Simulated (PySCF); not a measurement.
# 1,4-butanediol (C4H10O2): NMR shifts, electronic excitations and K edges in gas and solvents, part 2 of 2

PySCF 2.14.0. Atoms count from 0.

### 6 TDDFT and polarisability: wB97X-D/def2-SVPD in chloroform

What the job is given:

```
{"job": {"kind": "uv", "xc": "wB97X-D", "basis": "def2-SVPD", "solvent": "chloroform", "nstates": 6, "ntriplets": 0}, "charge": 0, "multiplicity": 1}
O      2.189637     0.775196     0.061430
C      1.655010    -0.487323    -0.235360
C      0.424240    -0.829202     0.595399
C     -0.677234     0.221783     0.542614
C     -1.325508     0.382510    -0.823105
O     -2.350475     1.337876    -0.829145
H      2.446495     0.779682     0.989690
H      2.409319    -1.290998    -0.116845
H      1.398543    -0.463271    -1.306813
H      0.037427    -1.809005     0.261765
H      0.734027    -0.974839     1.646190
H     -0.272333     1.199628     0.849557
H     -1.462218    -0.041426     1.275085
H     -1.682238    -0.607039    -1.182257
H     -0.581406     0.731914    -1.556050
H     -2.999700     1.078263    -0.167336
```

With the program's defaults for keys left out, this is: TDDFT wB97X-D/def2-SVPD, vertical, IEF-PCM chloroform (non-equilibrium linear response), core orbitals frozen in the response.

The program printed:

```text
coarse grid: 12720 points
cycle   1  E = -308.4155610231  dE =  6.896e-01  |g| = 7.753e-01  |ddm| = 4.730e+00
cycle   2  E = -308.4000948461  dE =  1.547e-02  |g| = 8.714e-01  |ddm| = 1.537e+00
cycle   3  E = -308.5317149874  dE = -1.316e-01  |g| = 4.897e-02  |ddm| = 7.212e-01
cycle   4  E = -308.5322216282  dE = -5.066e-04  |g| = 1.791e-02  |ddm| = 9.592e-02
cycle   5  E = -308.5323016401  dE = -8.001e-05  |g| = 5.701e-03  |ddm| = 3.772e-02
cycle   6  E = -308.5323105871  dE = -8.947e-06  |g| = 6.105e-04  |ddm| = 1.192e-02
final grid: 120968 points
cycle   7  E = -308.5888538916  dE = -1.056e-04  |g| = 3.663e-03  |ddm| = 1.345e-01
cycle   8  E = -308.5888574262  dE = -3.535e-06  |g| = 2.513e-03  |ddm| = 1.830e-02
cycle   9  E = -308.5888588719  dE = -1.446e-06  |g| = 5.765e-04  |ddm| = 4.048e-03
cycle  10  E = -308.5888589805  dE = -1.086e-07  |g| = 3.050e-04  |ddm| = 2.097e-03
cycle  11  E = -308.5888590001  dE = -1.960e-08  |g| = 4.254e-05  |ddm| = 3.708e-04
cycle  12  E = -308.5888590014  dE = -1.246e-09  |g| = 9.989e-06  |ddm| = 1.879e-04
cycle  13  E = -308.5888590014  dE = -4.513e-11  |g| = 3.905e-06  |ddm| = 3.395e-05
converged SCF energy = -308.5888590014

Static polarisability (au): isotropic 73.015, principal 69.954 71.272 77.820

Singlet excitations
state   eV       nm        f      main configurations
  1   7.5218    164.8   0.01044   H-1->L 0.61, H-1->L+1 0.16
  2   7.5276    164.7   0.00766   H->L+1 0.58, H->L 0.25, H-1->L 0.09
  3   8.5984    144.2   0.05062   H->L 0.32, H->L+4 0.14, H->L+2 0.13
  4   8.6420    143.5   0.01677   H-1->L+2 0.59, H->L+2 0.15
  5   8.7203    142.2   0.04386   H-2->L 0.29, H->L+2 0.26, H-1->L+2 0.12
  6   8.8175    140.6   0.00311   H-2->L 0.30, H->L+3 0.13, H-1->L+3 0.10
```

Wall time 22 s (1 thread of Intel Xeon 6975P-C, shared host); peak memory 0.98 GiB.

In short: HOMO -9.81 eV, LUMO 2.36 eV; lowest singlet 7.52 eV.

### 7 TDDFT and polarisability: wB97X-D/def2-SVPD in tetrahydrofuran

Same as in step 6 but for these lines:

```diff
@@ -1,2 +1,2 @@
-{"job": {"kind": "uv", "xc": "wB97X-D", "basis": "def2-SVPD", "solvent": "chloroform", "nstates": 6, "ntriplets": 0}, "charge": 0, "multiplicity": 1}
+{"job": {"kind": "uv", "xc": "wB97X-D", "basis": "def2-SVPD", "solvent": "tetrahydrofuran", "nstates": 6, "ntriplets": 0}, "charge": 0, "multiplicity": 1}
 O      2.189637     0.775196     0.061430
```

With the program's defaults for keys left out, this is: TDDFT wB97X-D/def2-SVPD, vertical, IEF-PCM tetrahydrofuran (non-equilibrium linear response), core orbitals frozen in the response.

The program printed:

```text
coarse grid: 12720 points
cycle   1  E = -308.4182725387  dE =  6.870e-01  |g| = 7.724e-01  |ddm| = 4.730e+00
cycle   2  E = -308.4036519359  dE =  1.462e-02  |g| = 8.657e-01  |ddm| = 1.529e+00
cycle   3  E = -308.5333763484  dE = -1.297e-01  |g| = 4.849e-02  |ddm| = 7.139e-01
cycle   4  E = -308.5338784171  dE = -5.021e-04  |g| = 1.777e-02  |ddm| = 9.598e-02
cycle   5  E = -308.5339576982  dE = -7.928e-05  |g| = 5.679e-03  |ddm| = 3.781e-02
cycle   6  E = -308.5339666826  dE = -8.984e-06  |g| = 6.193e-04  |ddm| = 1.208e-02
final grid: 120968 points
cycle   7  E = -308.5904855542  dE = -1.056e-04  |g| = 3.655e-03  |ddm| = 1.349e-01
cycle   8  E = -308.5904891143  dE = -3.560e-06  |g| = 2.489e-03  |ddm| = 1.834e-02
cycle   9  E = -308.5904905373  dE = -1.423e-06  |g| = 5.786e-04  |ddm| = 4.041e-03
cycle  10  E = -308.5904906480  dE = -1.107e-07  |g| = 3.038e-04  |ddm| = 2.120e-03
cycle  11  E = -308.5904906675  dE = -1.951e-08  |g| = 4.325e-05  |ddm| = 3.724e-04
cycle  12  E = -308.5904906688  dE = -1.288e-09  |g| = 1.004e-05  |ddm| = 1.917e-04
cycle  13  E = -308.5904906688  dE = -4.718e-11  |g| = 3.930e-06  |ddm| = 3.377e-05
converged SCF energy = -308.5904906688

Static polarisability (au): isotropic 75.337, principal 72.499 73.959 79.554

Singlet excitations
state   eV       nm        f      main configurations
  1   7.5527    164.2   0.01021   H-1->L 0.65, H-1->L+1 0.17
  2   7.5632    163.9   0.00862   H->L+1 0.59, H->L 0.29
  3   8.6232    143.8   0.04728   H->L 0.30, H->L+4 0.14, H->L+2 0.13
  4   8.6614    143.1   0.01563   H-1->L+2 0.58, H->L+2 0.16
  5   8.7392    141.9   0.03859   H-2->L 0.31, H->L+2 0.25, H-1->L+2 0.12
  6   8.8283    140.4   0.00982   H-1->L+3 0.41, H-2->L 0.12, H-1->L+1 0.08
```

It took 22 s on 1 thread of Intel Xeon 6975P-C, shared host; peak memory 0.98 GiB.

In short: HOMO -9.81 eV, LUMO 2.38 eV; lowest singlet 7.55 eV.

### 8 K-edge absorption: BHandHLYP/aug-pcX-1+pcseg-1

Same as in step 7 but for these lines:

```diff
@@ -1,2 +1,2 @@
-{"job": {"kind": "uv", "xc": "wB97X-D", "basis": "def2-SVPD", "solvent": "tetrahydrofuran", "nstates": 6, "ntriplets": 0}, "charge": 0, "multiplicity": 1}
+{"job": {"kind": "xas", "xc": "BHandHLYP", "basis": {"default": "aug-pcX-1", "H": "pcseg-1"}}, "charge": 0, "multiplicity": 1}
 O      2.189637     0.775196     0.061430
```

With the program's defaults for keys left out, this is: core-valence-separated TDA BHandHLYP/aug-pcX-1 H:pcseg-1, K edges, non-relativistic, gas phase.

The program printed:

```text
coarse grid: 12720 points
cycle   1  E = -308.5050307657  dE =  6.825e-01  |g| = 7.679e-01  |ddm| = 4.219e+00
cycle   2  E = -308.4869770065  dE =  1.805e-02  |g| = 8.749e-01  |ddm| = 1.326e+00
cycle   3  E = -308.6146851992  dE = -1.277e-01  |g| = 5.989e-02  |ddm| = 7.063e-01
cycle   4  E = -308.6152810182  dE = -5.958e-04  |g| = 2.455e-02  |ddm| = 9.952e-02
cycle   5  E = -308.6154158049  dE = -1.348e-04  |g| = 6.241e-03  |ddm| = 3.908e-02
cycle   6  E = -308.6154249869  dE = -9.182e-06  |g| = 6.876e-04  |ddm| = 1.004e-02
final grid: 120968 points
cycle   7  E = -308.6618083017  dE = -8.987e-05  |g| = 3.535e-03  |ddm| = 4.449e-02
cycle   8  E = -308.6618090439  dE = -7.422e-07  |g| = 2.627e-03  |ddm| = 8.127e-03
cycle   9  E = -308.6618106940  dE = -1.650e-06  |g| = 3.691e-04  |ddm| = 3.950e-03
cycle  10  E = -308.6618107225  dE = -2.848e-08  |g| = 1.531e-04  |ddm| = 5.926e-04
cycle  11  E = -308.6618107264  dE = -3.973e-09  |g| = 2.806e-05  |ddm| = 1.417e-04
cycle  12  E = -308.6618107266  dE = -1.853e-10  |g| = 7.381e-06  |ddm| = 4.740e-05
converged SCF energy = -308.6618107266

C K edge
   eV          f      from atoms
  285.289   0.01751   C3
  285.368   0.01868   C2
  285.932   0.02705   C2
  286.112   0.01725   C3
  286.379   0.00418   C3
  286.549   0.02394   C1
  286.571   0.02435   C4
  286.678   0.00362   C3
  286.694   0.00187   C2
  286.938   0.00090   C2
  287.283   0.02718   C4
  287.308   0.00544   C3
  287.342   0.02909   C1
  287.400   0.01178   C1
  287.415   0.00146   C3
  287.437   0.00433   C2
  287.446   0.01054   C4
  287.556   0.00211   C2
  287.693   0.00541   C3
  287.755   0.00377   C2

O K edge
   eV          f      from atoms
  532.053   0.02092   O5
  532.060   0.02192   O0
  534.094   0.01315   O5
  534.227   0.00877   O0
  534.294   0.00316   O5
  534.316   0.00592   O0
  534.585   0.00360   O5
  534.675   0.00692   O0
  534.968   0.01544   O0
  535.032   0.01326   O5
  535.122   0.00539   O0
  535.146   0.00436   O5
```

Wall time 17 s (1 thread of Intel Xeon 6975P-C, shared host); peak memory 0.98 GiB.

### 9 Comparing the runs: NMR shifts

Shifts (ppm), means over like atoms, with basis size and wall time:

```csv
run,C1,C2,H7,H9,H6,O0,functions,time
PBE0/pcSseg-1 in chloroform,63.3,31.2,3.59,1.47,0.03,35.9,152,12 s
PBE0/pcSseg-1 in tetrahydrofuran,63.4,31.2,3.60,1.48,0.14,35.5,152,11 s
```

The continuum's effect on the ground state:

```csv
solvent,ε,polarisation energy (Eh),μ (D)
chloroform,4.71,-0.0108,3.85
tetrahydrofuran,7.43,-0.0127,3.95
```

### 10 Side by side: electronic excitations

Excitations and ground-state properties, with basis size and wall time:

```csv
run,lowest singlet (eV),brightest (eV),f,gap (eV),α (Å³),μ (D),functions,time
wB97X-D/def2-SVPD,7.29,8.61,0.047,11.90,8.92,3.37,206,29 s
wB97X-D/def2-SVPD in chloroform,7.52,8.60,0.051,12.16,10.82,4.09,206,22 s
wB97X-D/def2-SVPD in tetrahydrofuran,7.55,8.62,0.047,12.19,11.16,4.22,206,22 s
```

The continuum's effect on the ground state:

```csv
solvent,ε,polarisation energy (Eh),μ (D)
chloroform,4.71,-0.0113,4.09
tetrahydrofuran,7.43,-0.0134,4.22
```

### 11 Summary of results

The summary covers parts 1 to 2.

| quantity | value |
| --- | --- |
| point group | C1 |
| rotational constants (main isotopes) | 6.94, 1.68, 1.55 GHz |
| 13C shifts against TMS (PBE0/pcSseg-1, chloroform, means over atoms taken as alike) | 63.3, 31.2 ppm |
| 1H shifts against TMS (PBE0/pcSseg-1, chloroform, means over atoms taken as alike) | 3.59, 1.47, 0.03 ppm |
| 17O shifts against H2O (PBE0/pcSseg-1, chloroform, means over atoms taken as alike) | 35.9 ppm |
| lowest singlet (wB97X-D/def2-SVPD) | 7.29 eV (170 nm), f = 0.006 |
| brightest single state of those computed | state 5, 8.61 eV, f = 0.047 |
| surface potential, least and greatest | -1.67 V and 2.18 V |
| C K edge | first line 285.29 eV, strongest 287.34 eV (f = 0.029) |
| O K edge | first line 532.05 eV, strongest 532.06 eV (f = 0.022) |
| range of the shift of O0 | 35.5 to 35.9 ppm |
| range of the lowest singlet | 7.29 to 7.55 eV |

Relaxing lowered the energy by 0.148 eV in 7 steps; the close pair that moved most is C3–C4, from 1.556 to 1.520 Å. No frequency check was run at this level, so the end point may be a saddle. C1, C4 (mean) (sp3 CH2 bonded to O) lies farthest downfield among carbon, at 63.3 ppm; deshielded by the electronegative neighbour. At PBE0/pcSseg-1: The largest span, 91 ppm, is at O0, O5, where the paramagnetic term is -84 ppm. The first singlet state (HOMO→LUMO+1 0.71, HOMO→LUMO 0.21) lies at 7.29 eV and is weak; of the 6 states computed, the strongest absorption comes from state 5 at 8.61 eV. The dipole moment, 3.37 D, compares with 3.93 D measured (one conformer here). At the C edge the strongest single line lifts a 1s electron of C1 into several orbitals, led by LUMO+5 (weight 0.25), 2.1 eV above the first line. At the O edge the strongest single line lifts a 1s electron of O0 into several orbitals, led by LUMO (weight 0.37), 0.0 eV above the first line. Absolute edge energies from this method are off by several eV; spacings are better. Across the 2 runs the shift of O0 (with its like atoms) moves most, between 35.5 (PBE0/pcSseg-1 in tetrahydrofuran) and 35.9 ppm (PBE0/pcSseg-1 in chloroform). The continuum holds electrostatics alone: no hydrogen bonds to the solvent, and the gas-phase geometry is kept. The lowest singlet runs from 7.29 eV (wB97X-D/def2-SVPD) to 7.55 eV (wB97X-D/def2-SVPD in tetrahydrofuran), while the orbital gap spans 11.90 to 12.19 eV. The lowest state need not be the same one in every run.
